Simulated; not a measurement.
The input, for the program:

```yaml
crystal:
  periodic: [false, false, false]
  atoms:
    - {symbol: P, position_ang: [0.000000, 0.000000, 0.000000]}
    - {symbol: P, position_ang: [0.000000, 0.000000, 2.055800]}
basis:
  gaussian: {orbitals: cc-pVDZ}
magnetization: {spin_polarized: false, initial_magnetization: 2}
correlation: {method: sc_nevpt2, electrons: outside_noble_gas, active_space: {window: {electrons: 10, orbitals: 8}, shells: [{species: P, l: s, shell: 3}, {species: P, l: p, shell: 3}]}}
```

```sh
$ dft run in.yaml --threads 1 --pin off --events-out ev --progress --plain --max-ram 2393MiB
```

The program prints:

```
651 factors; integrals over basis functions are off by at most 1.1e-7 eV
mean field evaluation 1: about -18540.6909 eV, gradient 5.9e0 eV
mean field evaluation 2: about -18540.8910 eV, gradient 6.9e0 eV
mean field evaluation 4: about -18541.1720 eV, gradient 6.6e-1 eV
mean field evaluation 8: about -18541.1814 eV, gradient 7.0e-3 eV
mean field evaluation 16: about -18541.3017 eV, gradient 8.0e-1 eV
mean field evaluation 32: about -18541.9056 eV, gradient 4.0e-4 eV
mean field evaluation 64: about -18541.9056 eV, gradient 1.2e-3 eV
mean field evaluation 96: about -18540.8996 eV, gradient 4.9e0 eV
mean field evaluation 128: about -18540.2611 eV, gradient 6.7e-1 eV
mean field evaluation 160: about -18541.1814 eV, gradient 2.2e-3 eV
mean field evaluation 192: about -18541.1814 eV, gradient 1.8e-6 eV
mean field -18541.90555215 eV, -681.4024608866 hartree, gradient 1.6e-6 eV, S^2 2.000000; 16 other end points of the search recorded, 0 dependent functions left out
reference -18541.90555215 eV, -681.4024608866 hartree; 16, 14 occupied and 20, 22 virtual orbitals, 651 factors
state -18543.90007420 eV, -681.4757582201 hartree
state -18543.90007420 eV, -681.4757582201 hartree; corrected -18547.60999947 eV, -681.6120954590 hartree
Total energy: -18547.60999947 eV, -681.6120954590 hartree
Checks for a lower state left out: starts, orbital_swaps
```

Ran on 1 thread of Intel Xeon, shared host: 15 s wall, 0.18 GiB peak host memory.
